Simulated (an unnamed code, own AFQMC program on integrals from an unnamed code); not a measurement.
Two steps: the unnamed code writes the Fock matrix and Cholesky factors of the valence space, and afqmc projects on them the lowest state that overlaps trial and start.

```yaml
crystal:
  periodic: [false, false, false]
  atoms:
    - {symbol: C, position_ang: [-0.806152, -1.267474, 0.975506]}
    - {symbol: Si, position_ang: [0.546311, -0.544696, -0.071875]}
    - {symbol: F, position_ang: [1.945220, -0.650927, 0.755215]}
    - {symbol: Cl, position_ang: [0.773259, -1.702305, -1.775164]}
    - {symbol: Ge, position_ang: [0.265649, 1.716457, -0.745413]}
    - {symbol: H, position_ang: [-0.913725, -0.699787, 1.912873]}
    - {symbol: H, position_ang: [-0.572329, -2.314229, 1.224658]}
    - {symbol: H, position_ang: [-1.766746, -1.244781, 0.438818]}
    - {symbol: H, position_ang: [0.146417, 2.636977, 0.483755]}
    - {symbol: H, position_ang: [1.466196, 2.163778, -1.594175]}
    - {symbol: H, position_ang: [-1.018800, 1.849886, -1.583498]}
basis:
  gaussian: {orbitals: def2-SVP}
total_charge: 1
magnetization: {spin_polarized: true, initial_magnetization: 1}
correlation: {method: ccsd_t, electrons: outside_noble_gas, hamiltonian_folder: ham}
```

```sh
$ dft run in.yaml --threads 1 --pin off --events-out ev --progress --plain --max-ram 16896MiB --backend cuda --devices 0, --max-vram 18GiB
```

afqmc runs on the folder ham with

```
--method phaseless --trial cisd --walkers 1000 --populations 20 --least-time 60 --time-step 0.005 --steps-per-block 50 --equilibration-blocks 28 --max-blocks 4000 --target-error 0.00034 --factor-cut 1e-05 --start spin_pure --seed 5708 --release-times 0.21,0.42,0.63,0.9 --release-step 0.03 --release-every 5 --taylor-order 6
```

Times are imaginary, in 1/Eh. The walk had a cap of 261 s. With eight or more populations the least sampling time is a fifth of least-time, and the error comes from their spread. Filled inner d shells are frozen with the cores.

Log:

```
orbitals 100  electrons 16 15  factors 857 of 1223
reference energy -2963.75022973 Eh
CCSD correlation -0.70600262 Eh in 19 cycles, weight of the determinant in the CISD state 0.7590
energy of the start -2964.454384 Eh
 block  time / (1/Eh)  mean weight  energy / Eh
     1     0.250  0.9999  -2964.426649
     2     0.500  0.9997  -2964.440049
     3     0.750  0.9995  -2964.452847
     4     1.000  0.9998  -2964.462029
     5     1.250  0.9989  -2964.461229
     8     2.000  1.0005  -2964.470195
    11     2.750  0.9992  -2964.472461
    17     4.250  1.0002  -2964.475512
    23     5.750  1.0012  -2964.477695
    29     7.250  1.0006  -2964.473250
    35     8.750  0.9999  -2964.477375
    39     9.750  0.9988  -2964.483799
    41    10.250  0.9999  -2964.477899
    47    11.750  1.0003  -2964.481537
    53    13.250  1.0000  -2964.471920
    59    14.750  0.9997  -2964.481336
    65    16.250  0.9999  -2964.476210
    71    17.750  0.9992  -2964.476822
    77    19.250  1.0004  -2964.478771
    83    20.750  0.9997  -2964.474452
    89    22.250  0.9997  -2964.478076
    93    23.250  1.0004  -2964.469843
    95    23.750  1.0015  -2964.472794
   101    25.250  1.0007  -2964.479837
   107    26.750  1.0008  -2964.478214
   113    28.250  0.9993  -2964.478476
   117    29.250  1.0010  -2964.476371
error from the spread of 20 populations
released: time / (1/Eh)  energy / Eh  error  mean overlap
  0.21  -2964.477116  0.000821  1.0000
  0.42  -2964.455579  0.021669  0.9942
  0.63  -2964.478653  0.001035  0.9916
  0.90  -2964.476640  0.000731  1.0098
energy -2964.476999 +/- 0.000438 Eh
(rows thinned)
```

The run passed its tests (sampling time, drift between the halves within three errors, error under three times the target), which doesn't prove that it has relaxed, ending at its cap on processor time. The second half of the sampling lies above the first by 2.5 errors of their difference, so the energy may still be moving and its error bar be too small.

Against this walk (error 11.9 meV) on the same determinant: CCSD(T) 45.8 meV higher. The error is statistical and leaves out the bias of the constraint. None of these is a sure reference here. The released energies have errors that jump between times, so the bars are unsure (meV from the phaseless value at times in 1/Eh: -3 ± 22 at 0.21, 583 ± 590 at 0.42, -45 ± 28 at 0.63, 10 ± 20 at 0.90), so they give no level.

Cautions: constraint bias not in the error; error above the target (11.9 against 9.3 meV); no relativity below Rb; no spin-orbit coupling; inner d shell frozen.

The walk took 4.4 min on 1 × NVIDIA H100 80GB HBM3 with 2 threads of AMD EPYC 7R13 Processor (Zen 3), with other jobs on the host (the card was shared). The log's last line is the phaseless energy.
